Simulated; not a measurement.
We consider cubic perovskite KNbO3 (cubic high-temperature phase), described by LDA (plane waves, PAW).

Run with plane-wave cutoff 520 eV, 8×8×8 k mesh, Fermi–Dirac smearing 0.01 eV, no spin polarisation, scalar-relativistic PAW data made under PBE.

Energies at three volumes about the minimum:

```csv
V (Å³/atom),E − E_lowest (meV/atom)
12.112,3.29
12.359,0.00
12.606,3.05
```

Problem. Fit a parabola by hand: where is the minimum, what lattice constant follows, and what is the bulk modulus?

Solution. Slopes: (0.00 − 3.29)/(12.359 − 12.112) = -13.320 and (3.05 − 0.00)/(12.606 − 12.359) = 12.348 meV/Å³. Curvature E″ = 2 × (12.348 − (-13.320))/(12.606 − 12.112) = 103.919 meV/Å⁶. From the middle of the first interval, the slope vanishes at V0 = 12.2355 − (-13.320)/103.919 = 12.364 Å³/atom. B = V0 E″ = 12.364 × 103.919 meV/Å³ × 0.1602 GPa per meV/Å³ = 206 GPa. With 5 atoms in the cube, a = (5 × 12.364)^(1/3) = 3.954 Å. The full Birch–Murnaghan fit to all volumes gives V0 = 12.360 Å³/atom and B0 = 205 GPa.

Note: the relaxation could not lower the start's symmetry, so the cell can be a saddle point above a distorted one.

The program is an electronic-structure code.
